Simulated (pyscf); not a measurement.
HC≡C–CH₂• + H₂ → HC≡C–CH₃ + H•, a hydrogen abstraction (doublet surface; H–H broken, C–H formed). Single points on ωB97X-D3(BJ)/def2-SVP structures (PySCF, gas phase). Energies in eV from the separated reactants.

Small-basis levels: PySCF, no dispersion term, spherical d functions. AM1 to PM7: differences of heats of formation from MOPAC, which are fitted to 298 K values and so differ in kind from electronic energies by zero-point and thermal terms. Open shells are spin-unrestricted. The Hartree–Fock reference of the propargyl radical is strongly spin-contaminated (⟨S²⟩ 1.00 in 6-31G*, against 0.75 for a pure doublet); this puts the radical too high at MP2, so the negative MP2 reaction energy is not to be trusted, nor is the MP2 barrier, which is counted from the same radical. 

| level | barrier | reaction energy |
|---|---|---|
| HF/3-21G | 1.27 | +0.44 |
| HF/6-31G* | 1.33 | +0.42 |
| MP2/6-31G* | 0.74 | -0.36 |
| SVWN5/6-31G* | 0.28 | +0.39 |
| BP86/6-31G* | 0.70 | +0.68 |
| PBE/6-31G* | 0.63 | +0.49 |
| B3LYP/STO-3G | 0.84 | +0.87 |
| B3LYP/3-21G | 0.71 | +0.55 |
| B3LYP/6-311+G** | 0.84 | +0.65 |
| PBE/def2-SVP | 0.55 | +0.44 |
| AM1 | 1.08 | +1.18 |
| PM6 | 1.44 | +2.12 |
| ωB97M-D3(BJ)/def2-TZVP | 0.84 | +0.43 |

Against the last row the barrier runs from -0.57 (SVWN5/6-31G*) to +0.60 eV (PM6). At SVWN5/6-31G*, B3LYP/STO-3G, AM1, PM6 this geometry lies under one side, so the entry may be no barrier of that level: it is a single point on another level's saddle. ωB97M-D3(BJ)/def2-TZVP has limits of its own. One saddle was located; it need not be the lowest between these sides. The angle at the transferred H is 178°.
